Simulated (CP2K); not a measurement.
# HF/STO-3G run of C2H4Cl2 (1,1-dichloroethane)

What is the vertical ionisation energy of C2H4Cl2 (1,1-dichloroethane) at HF/STO-3G? 

The results are computed with CP2K 2026.2.

1 further run of the same task is left out (set aside as unsound or not needed).

### 1 The molecule

C2H4Cl2: 8 atoms, total charge 0, spin state singlet. As SMILES, `CC(Cl)Cl`. Geometry: relaxed at PBE0-D4/def2-TZVP.

Bond lengths: C1–C2 1.504 Å, C2–Cl3 1.777 Å, C2–Cl4 1.777 Å, C1–H5 1.090 Å, C1–H6 1.091 Å, C1–H7 1.091 Å, C2–H8 1.087 Å. Some angles: C1–C2–Cl3 110.8°, C1–C2–Cl4 110.8°, Cl3–C2–Cl4 110.4°, C1–C2–H8 112.5°, Cl3–C2–H8 106.0°, Cl4–C2–H8 106.0°, C2–C1–H5 110.4°, C2–C1–H6 109.6°, C2–C1–H7 109.6°, H5–C1–H6 109.0°.

### 2 The energy at HF/STO-3G

The input, mol.inp:

```
&GLOBAL
   PROJECT_NAME mol
   RUN_TYPE ENERGY
   PRINT_LEVEL MEDIUM
&END

&FORCE_EVAL
   METHOD QS
   &DFT
      BASIS_SET_FILE_NAME ./sto_3g.basis
      POTENTIAL_FILE_NAME POTENTIAL
      &QS
         METHOD GAPW
         EPS_DEFAULT 1.0E-10
      &END
      &MGRID
         CUTOFF 280
         REL_CUTOFF 50
         NGRIDS 4
      &END
      &POISSON
         PERIODIC NONE
         POISSON_SOLVER MULTIPOLE
      &END
      &SCF
         SCF_GUESS ATOMIC
         EPS_SCF 1.0E-07
         MAX_SCF 100
         ADDED_MOS 3
         &DIAGONALIZATION
            ALGORITHM STANDARD
         &END
         &MIXING
            METHOD DIRECT_P_MIXING
            ALPHA 0.4
         &END
      &END
      &XC
         &XC_FUNCTIONAL NONE
         &END
         &HF
            FRACTION 1
            &SCREENING
               EPS_SCHWARZ 1.0E-10
            &END
            &MEMORY
               MAX_MEMORY 1050
            &END
         &END
      &END
      &PRINT
         &MOMENTS
            PERIODIC F
            REFERENCE COM
            MAX_MOMENT 1
         &END
         &MO ON
            ENERGIES T
            OCCUPATION_NUMBERS T
            NDIGITS 6
            &EACH
               QS_SCF 0
            &END
            ADD_LAST NUMERIC
         &END
         &LOWDIN ON
         &END
         &HIRSHFELD OFF
         &END
      &END
   &END
   &SUBSYS
      &CELL
         ABC 9.8 10.2 9.2
         PERIODIC NONE
      &END
      &COORD
         C      5.398225     6.038045     4.540225
         C      4.999275     4.594505     4.674105
         Cl     6.293005     3.524235     4.091375
         Cl     3.487665     4.272215     3.796635
         H      5.574775     6.287725     3.493895
         H      4.602145     6.675765     4.928335
         H      6.312335     6.219785     5.108075
         H      4.814225     4.307135     5.706105
      &END
      &KIND C
         BASIS_SET STO-3G
         POTENTIAL ALL
         LEBEDEV_GRID 194
         RADIAL_GRID 100
      &END
      &KIND Cl
         BASIS_SET STO-3G
         POTENTIAL ALL
         LEBEDEV_GRID 194
         RADIAL_GRID 100
      &END
      &KIND H
         BASIS_SET STO-3G
         POTENTIAL ALL
         LEBEDEV_GRID 194
         RADIAL_GRID 100
      &END
   &END
&END
```

The run is started by

```
OMP_NUM_THREADS=1 cp2k.psmp -i mol.inp -o mol.out
```

Output:

```text
CP2K| version string:                                       CP2K version 2026.2
[...]
 GLOBAL| Method name                                                        CP2K
[...]
 GLOBAL| Run type                                                         ENERGY
[...]
 DFT| Spin restricted Kohn-Sham (RKS) calculation                            RKS
 DFT| Multiplicity                                                             1
[...]
 DFT| Charge                                                                   0
[...]
 QS| Method:                                                                GAPW
[...]
 QS| Density cutoff [a.u.]:                                                140.0
[...]
 QS| Relative density cutoff [a.u.]:                                        25.0
[...]
                             - Atoms:                                          8
[...]
                             - Spherical basis functions:                     32
[...]
 Number of electrons:                                                         50
[...]
     1 P_Mix/Diag. 0.40E+00    0.6     1.15593073      -985.8914379034 -9.86E+02
[...]
    16 DIIS/Diag.  0.37E-07    0.2     0.00000003      -986.2974086421 -5.68E-13
  *** SCF run converged in    16 steps ***
[...]
  Overlap energy of the core charge distribution:               0.00000364849129
  Self energy of the core charge distribution:               -461.55224186699843
  Core Hamiltonian energy:                                   -531.36839525219739
  Hartree energy:                                             126.25626744101669
  Exchange-correlation energy:                                  0.00000000000000
  Hartree-Fock Exchange energy:                               -66.96808411478379
[...]
                     Mulliken Population Analysis
 #  Atom  Element  Kind  Atomic population                           Net charge
       1     C        1          6.171733                             -0.171733
       2     C        1          5.961700                              0.038300
       3     Cl       2         17.130330                             -0.130330
       4     Cl       2         17.130221                             -0.130221
       5     H        3          0.907798                              0.092202
       6     H        3          0.911526                              0.088474
       7     H        3          0.911620                              0.088380
       8     H        3          0.875073                              0.124927
 # Total charge                             50.000000                 -0.000000
[...]
  Dipole moment [Debye]
    X=  0.3477886E+00 Y=  0.1972184E+01 Z=  0.1684147E+01  Total=      2.6166424
 ENERGY| Total FORCE_EVAL ( QS ) energy [hartree]           -986.297408642052687
[...]
```

Run time: 4.2 s. Hardware: 1 thread of Arm Neoverse V2, shared host; peak memory 0.48 GiB.

### 3 The doublet cation, same level

The input, molecule.inp:

```
&GLOBAL
   PROJECT_NAME molecule
   RUN_TYPE ENERGY
   PRINT_LEVEL MEDIUM
&END GLOBAL

&FORCE_EVAL
   METHOD QS
   &DFT
      BASIS_SET_FILE_NAME ./sto_3g.basis
      POTENTIAL_FILE_NAME POTENTIAL
      CHARGE 1
      MULTIPLICITY 2
      UKS T
      ! Quickstep
      &QS
         METHOD GAPW
         EPS_DEFAULT 1.0E-10
      &END QS
      &MGRID
         CUTOFF 280
         REL_CUTOFF 50
         NGRIDS 4
      &END MGRID
      &POISSON
         PERIODIC NONE
         POISSON_SOLVER MULTIPOLE
      &END POISSON
      &SCF
         SCF_GUESS ATOMIC
         EPS_SCF 1.0E-06
         MAX_SCF 50
         &OT
            MINIMIZER DIIS
            PRECONDITIONER FULL_ALL
         &END OT
         &OUTER_SCF
            EPS_SCF 1.0E-06
            MAX_SCF 5
         &END OUTER_SCF
      &END SCF
      ! exchange and correlation
      &XC
         &XC_FUNCTIONAL NONE
         &END XC_FUNCTIONAL
         &HF
            FRACTION 1
            &SCREENING
               EPS_SCHWARZ 1.0E-10
            &END SCREENING
            &MEMORY
               MAX_MEMORY 1050
            &END MEMORY
         &END HF
      &END XC
      ! extra output
      &PRINT
         &MOMENTS
            PERIODIC F
            REFERENCE COM
            MAX_MOMENT 1
         &END MOMENTS
         &MO_CUBES
            NLUMO 5
            NHOMO -1
            WRITE_CUBE F
         &END MO_CUBES
         &LOWDIN ON
         &END LOWDIN
         &HIRSHFELD OFF
         &END HIRSHFELD
      &END PRINT
   &END DFT
   ! atoms, cell and kinds
   &SUBSYS
      ! vacuum box
      &CELL
         ABC 9.8 10.2 9.2
         PERIODIC NONE
      &END CELL
      &COORD
         C      0.213020     0.798120    -0.002120
         C     -0.185930    -0.645420     0.131760
         Cl     1.107800    -1.715690    -0.450970
         Cl    -1.697540    -0.967710    -0.745710
         H      0.389570     1.047800    -1.048450
         H     -0.583060     1.435840     0.385990
         H      1.127130     0.979860     0.565730
         H     -0.370980    -0.932790     1.163760
      &END COORD
      &TOPOLOGY
         &CENTER_COORDINATES
         &END CENTER_COORDINATES
      &END TOPOLOGY
      &KIND C
         BASIS_SET STO-3G
         POTENTIAL ALL
         LEBEDEV_GRID 194
         RADIAL_GRID 100
      &END KIND
      &KIND Cl
         BASIS_SET STO-3G
         POTENTIAL ALL
         LEBEDEV_GRID 194
         RADIAL_GRID 100
      &END KIND
      &KIND H
         BASIS_SET STO-3G
         POTENTIAL ALL
         LEBEDEV_GRID 194
         RADIAL_GRID 100
      &END KIND
   &END SUBSYS
&END FORCE_EVAL
```

The run is started by

```
OMP_NUM_THREADS=1 cp2k.psmp -i molecule.inp -o molecule.out
```

Output:

```text
CP2K| version string:                                       CP2K version 2026.2
[...]
 GLOBAL| Method name                                                        CP2K
[...]
 GLOBAL| Run type                                                         ENERGY
[...]
 DFT| Spin unrestricted (spin-polarized) Kohn-Sham calculation               UKS
 DFT| Multiplicity                                                             2
[...]
 DFT| Charge                                                                   1
[...]
 QS| Method:                                                                GAPW
[...]
 QS| Density cutoff [a.u.]:                                                140.0
[...]
 QS| Relative density cutoff [a.u.]:                                        25.0
[...]
                             - Atoms:                                          8
[...]
                             - Spherical basis functions:                     32
[...]
 Number of electrons:                                                         25
[...]
     1 OT DIIS     0.15E+00    0.7     0.33258888      -940.3661165354 -9.40E+02
[...]
    50 OT DIIS     0.15E+00    0.4     0.00000038      -985.9326983488  1.03E-08
  *** SCF run converged in    50 steps ***
[...]
  Overlap energy of the core charge distribution:               0.00000364849129
  Self energy of the core charge distribution:               -461.55224186699843
  Core Hamiltonian energy:                                   -532.29222745380832
  Hartree energy:                                             127.41672440558264
  Exchange-correlation energy:                                  0.00000000000000
  Hartree-Fock Exchange energy:                               -66.45326954776473
[...]
                     Mulliken Population Analysis
 #  Atom  Element  Kind  Atomic population (alpha,beta) Net charge  Spin moment
       1     C        1         3.110733     3.069908    -0.180641     0.040824
       2     C        1         2.953859     3.022101     0.024041    -0.068242
       3     Cl       2         8.498310     8.471033     0.030657     0.027278
       4     Cl       2         8.735559     7.743154     0.521287     0.992405
       5     H        3         0.434801     0.437981     0.127218    -0.003180
       6     H        3         0.437104     0.440571     0.122324    -0.003467
       7     H        3         0.423158     0.420125     0.156717     0.003033
       8     H        3         0.406476     0.395126     0.198398     0.011349
 # Total charge and spin       25.000000    24.000000     1.000000     1.000000
[...]
  Dipole moment [Debye]
    X= -0.3340439E+01 Y=  0.2217245E+01 Z=  0.1217538E+01  Total=      4.1901203
[...]
 HOMO - LUMO gap [eV] :    8.072265
 ENERGY| Total FORCE_EVAL ( QS ) energy [hartree]           -985.932698348777876
[...]
```

Run time: 36 s. Hardware: 1 thread of Arm Neoverse V2, shared host; peak memory 0.51 GiB.

### 4 What came out

Level: HF/STO-3G.

| quantity | value |
| --- | --- |
| singlet C2H4Cl2: total energy | -986.29741 Eh |
| singlet C2H4Cl2: dipole moment | 2.62 D |
| singlet C2H4Cl2: HOMO energy | -10.63 eV |
| singlet C2H4Cl2: LUMO energy | 8.60 eV |
| singlet C2H4Cl2: HOMO–LUMO gap | 19.23 eV |
| doublet cation: total energy | -985.93270 Eh |
| doublet cation: HOMO energy (highest over α and β) | -16.97 eV |
| doublet cation: LUMO energy (lowest over α and β) | -8.90 eV |
| doublet cation: ⟨S²⟩ | 0.753 |
| vertical ionisation energy (to the doublet cation) | 9.924 eV |

**Reading.** The vertical ionisation energy comes to 9.92 eV (229 kcal/mol). −ε(HOMO) before ionisation, 10.63 eV, is 0.71 eV above this ionisation energy. In a minimal basis such a difference can be off by several eV, whatever the method.
